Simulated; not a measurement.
Chalcopyrite AgAlS2, treated with r²SCAN+rVV10 (plane waves, PAW).

Run with plane-wave cutoff 560 eV, 8×8×8 k mesh, Fermi–Dirac smearing 0.01 eV, no spin polarisation, scalar-relativistic PAW data made under PBE.

Shape and atoms are relaxed at each volume.

Pressure at four volumes; x = ln(V/20.965 Å³). One pressure is withheld.

```json
[
 {"V (Å³/atom)": "20.127", "x": "-0.0408", "P (GPa)": "3.28"},
 {"V (Å³/atom)": "20.965", "x": "0.0000", "P (GPa)": "0.00"},
 {"V (Å³/atom)": "21.385", "x": "0.0198", "P (GPa)": "-1.39"},
 {"V (Å³/atom)": "21.804", "x": "0.0392", "P (GPa)": "?"}
]
```

**Question.** Pass a parabola P(x) through the three rows shown, estimate the bulk modulus and its pressure derivative near zero pressure, and predict the withheld pressure.

**Answer.** Slopes between the rows: (0.00 − (3.28))/(0.0000 − (-0.0408)) = -80.39 and (-1.39 − (0.00))/(0.0198 − (0.0000)) = -70.20 GPa. Their difference over the span 0.0606 is c = 10.19/0.0606 = 168.2 GPa, so P(x) = 3.28 + (-80.39)(x − (-0.0408)) + 168.2 (x − (-0.0408))(x − (0.0000)). At the middle row B = −dP/dx = −[-80.39 + 168.2 × 0.0408] = 73.5 GPa, and B′ = dB/dP = 2c/B = 4.6. At x = 0.0392 the parabola gives -2.62 GPa; the run gives -2.63 GPa. The Birch–Murnaghan fit to the energies at all volumes has B0 = 73.3 GPa and B′ = 4.6.

Note: the bulk modulus comes from volumes at which shape and atoms were relaxed.
